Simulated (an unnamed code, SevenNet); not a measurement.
C axis length of 1T (CdI2-type) HfTe2 at several levels of theory

No measured value is used here.

```json
[
 {"level (code)": "SevenNet-0", "value (Å)": "6.692"},
 {"level (code)": "LDA (unnamed code)", "value (Å)": "[?]"},
 {"level (code)": "PBE (unnamed code)", "value (Å)": "7.206"},
 {"level (code)": "PBE-D3(BJ) (unnamed code)", "value (Å)": "6.568"},
 {"level (code)": "HSE06 (unnamed code)", "value (Å)": "7.157"}
]
```

Problem. Fill in the missing entries.

Solution. 
- LDA (unnamed code), value (Å): 6.507

Density-functional levels without +SOC have no spin–orbit coupling. SevenNet-0, LDA, PBE, PBE-D3(BJ), HSE06: the relaxation could not lower the start's symmetry, so the cell can be a saddle point above a distorted one. LDA: LDA has no dispersion term either, though it tends to give short spacings of layers, chains or molecules. PBE, HSE06: the cell comes from a level without a dispersion term, which matters for the spacing of layers, chains or molecules. HSE06: the cell is still under a slight pressure (0.04 GPa), which shortens this soft axis a little, so its small difference from PBE is not reliable. Cutoffs and k meshes differ between the levels. The unnamed code's density-functional and Hartree–Fock values are scalar-relativistic unless marked +SOC, with PAW data made under PBE.

Machine-learned potentials (SevenNet-0) are trained on DFT data: a solid inside that data is no test of them.
